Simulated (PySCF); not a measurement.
**One shape, several levels: triplet HF**

We compute a comparison of 6 runs (UBHLYP/cc-pVTZ, UBLYP/cc-pVTZ, UM06-L/cc-pVTZ, UPBE0/cc-pVTZ, UTPSS/cc-pVTZ, UCCSDT/cc-pVTZ) of triplet HF. Input form: a Python script.

Program for the calculation: PySCF 2.14.0.

4 further runs of the same task are left out: 4 set aside as unsound or not needed.

## (1) The system as given

HF has 2 atoms, charge 0, and is taken as a triplet. SMILES of the parent species: `F`. The shape is that of a PBE0-D4/def2-TZVP optimisation. That shape belongs to the parent species and isn't relaxed for this state.

Bond lengths: F1–H2 0.920 Å.

## (2) A single-point energy at UBHLYP/cc-pVTZ (run 1)

The input, input.py:

```python
from pyscf import gto, dft

mol = gto.M(
    atom=[
    ('F', (-0.390000, 0.144600, -0.196400)),
    ('H', (0.390000, -0.144600, 0.196400)),
],
    verbose=3,
    spin=2,
    max_memory=1860,
    basis='cc-pvtz',
    charge=0,
)

ks = dft.UKS(mol)
ks.xc = 'bhandhlyp'
ks.conv_tol = 1e-10
ks.grids.level = 5
ks.kernel()
if not ks.converged:
    ks = ks.newton().run(ks.mo_coeff, ks.mo_occ)

energy = ks.e_tot
print('E = %.10f Eh' % energy)
```

Launch:

```
$ OMP_NUM_THREADS=1 python input.py
```

What it wrote:

```text
WARN: HOMO 0.0278547654849781 >= LUMO -0.578265691011626

WARN: HOMO -0.160955260807793 >= LUMO -0.415882931518588

WARN: HOMO -0.145232373407715 >= LUMO -0.319748979504274

WARN: HOMO -0.142259554092535 >= LUMO -0.308044446258338

WARN: HOMO -0.142951207212727 >= LUMO -0.30718712553484

WARN: HOMO -0.142839489269159 >= LUMO -0.306980876557645

WARN: HOMO -0.14282102061199 >= LUMO -0.306827785485144

WARN: HOMO -0.142820094527609 >= LUMO -0.306819612768884

WARN: HOMO -0.142819862806608 >= LUMO -0.306818587774593

WARN: HOMO -0.142819864957863 >= LUMO -0.306818416580395

converged SCF energy = -100.079211336553  <S^2> = 2.0022059  2S+1 = 3.0014703
E = -100.0792113366 Eh
```

Wall time 3 s (1 thread of Arm Neoverse V1, shared host); peak memory 0.24 GiB.

## (3) A single-point energy at UBLYP/cc-pVTZ (run 2)

The input, geometry.xyz:

```xyz
2
FH
F     -0.390000     0.144600    -0.196400
H      0.390000    -0.144600     0.196400
```

The input, job.py:

```python
from pyscf import gto, dft

mol = gto.M(
    atom='geometry.xyz',
    max_memory=1860,
    verbose=3,
    spin=2,
    basis='cc-pvtz',
)

calc0 = dft.UKS(mol)
calc0.xc = 'blyp'
calc0.grids.level = 5
calc0.conv_tol = 1e-10
calc0.kernel()
if not calc0.converged:
    calc0 = calc0.newton().run(calc0.mo_coeff, calc0.mo_occ)

energy = calc0.e_tot
print('E(%s) = %.9f' % ('BLYP', energy))
```

Launch:

```
$ OMP_NUM_THREADS=1 python job.py
```

What it wrote:

```text
WARN: HOMO -0.00784151833795121 >= LUMO -0.451125048854488

WARN: HOMO -0.0854647980352112 >= LUMO -0.574097682884311

WARN: HOMO -0.0698367833317395 >= LUMO -0.500572655939694

WARN: HOMO -0.0661867186592797 >= LUMO -0.491666457792785

WARN: HOMO -0.0672054189852869 >= LUMO -0.492408373161727

WARN: HOMO -0.0670715888377273 >= LUMO -0.492507641670274

WARN: HOMO -0.0670694216151979 >= LUMO -0.49248385949546

WARN: HOMO -0.0670693713138757 >= LUMO -0.492484434380698

WARN: HOMO -0.0670693154234296 >= LUMO -0.492484321863916

WARN: HOMO -0.0670693200581969 >= LUMO -0.492484325092473

WARN: HOMO -0.0670693235346498 >= LUMO -0.492484321826275

converged SCF energy = -100.096043102989  <S^2> = 2.0011289  2S+1 = 3.0007525
E(BLYP) = -100.096043103
```

Run time: 3.3 s. Hardware: 1 thread of Arm Neoverse V1, shared host; peak memory 0.24 GiB.

Runs 3 to 5 aren't shown in full; the table further down has their settings and results.

## (4) A single-point energy at UCCSDT/cc-pVTZ (run 6)

The input, run.py:

```python
from pyscf import gto, cc

mol = gto.Mole()
mol.atom = '''
F   -0.390000   0.144600  -0.196400
H    0.390000  -0.144600   0.196400
'''
mol.spin = 2
mol.verbose = 3
mol.basis = 'cc-pvtz'
mol.charge = 0
mol.max_memory = 1860
mol.build()

mf = mol.UHF()
mf.conv_tol = 1e-10
mf.kernel()
if not mf.converged:
    mf = mf.newton().run(mf.mo_coeff, mf.mo_occ)

mycc = cc.CCSDT(mf, frozen=1)
mycc.kernel()
e_final = mycc.e_tot
print('E = %.10f Eh' % e_final)
```

Launch:

```
$ OMP_NUM_THREADS=1 python run.py
```

What it wrote:

```text
WARN: HOMO 0.0903037168699754 >= LUMO -0.662816621384128

converged SCF energy = -99.7329395810455  <S^2> = 2.0041432  2S+1 = 3.0027608
_make_eris_incore_UCCSDT

WARN: A large `blksize_v_aaa` is being used, which may cause large memory consumption
      for storing contraction intermediates. If memory is sufficient, consider using
      `pyscf.cc.uccsdt_highm.UCCSDT` instead.

WARN: A large `blksize_v_aab` is being used, which may cause large memory consumption
      for storing contraction intermediates. If memory is sufficient, consider using
      `pyscf.cc.uccsdt_highm.UCCSDT` instead.

UCCSDT converged
E(UCCSDT) = -99.96124287150666   E_corr = -0.2283032904611989
E_corr(same-spin) = -0.0524520923209225
E_corr(oppo-spin) = -0.175851198140276
E = -99.9612428715 Eh
```

Wall time 2.4 min (1 thread of Arm Neoverse V1, shared host); peak memory 0.69 GiB.

## (5) Overview of the runs

```
run           level  integration grid  frozen core orbitals  energy (Eh)  dipole moment (D) of the reference  HOMO energy (eV)   ⟨S²⟩  wall time
  1  UBHLYP/cc-pVTZ                 5                     –  -100.079211                                2.32             -3.89  2.002        3 s
  2   UBLYP/cc-pVTZ                 5                     –  -100.096043                                2.32             -1.83  2.001      3.3 s
  3  UM06-L/cc-pVTZ                 5                     –  -100.076876                                2.33             -2.01  2.003       10 s
  4   UPBE0/cc-pVTZ                 5                     –  -100.015656                                2.35             -3.02  2.002      2.8 s
  5   UTPSS/cc-pVTZ                 5                     –  -100.111972                                2.35             -2.04  2.002      5.7 s
  6  UCCSDT/cc-pVTZ                 –                     1   -99.961243                                2.36             -5.68  2.004    2.4 min
```

## (6) Results

| quantity | value |
| --- | --- |
| run 6: total energy | -99.96124 Eh |
| run 6: dipole moment (Hartree–Fock density) | 2.36 D |
| run 6: HOMO energy (Hartree–Fock orbitals) (highest over α and β) | -5.68 eV |
| run 6: LUMO energy (Hartree–Fock orbitals) (lowest over α and β) | -2.14 eV |
| run 6: correlation energy (1 core orbital frozen) | -228.3 mEh |
| run 6: ⟨S²⟩ of the reference determinant | 2.004 |
| run 6: T1 diagnostic | 0.007 |

What this shows: Over runs 1, 2, 3, 4, 5 the dipole moment (its size) runs from 2.32 D (UBLYP/cc-pVTZ) to 2.35 D (UTPSS/cc-pVTZ). Totals of different functionals can't be ranked against each other. All runs together took 2.8 min, the longest 2.4 min.
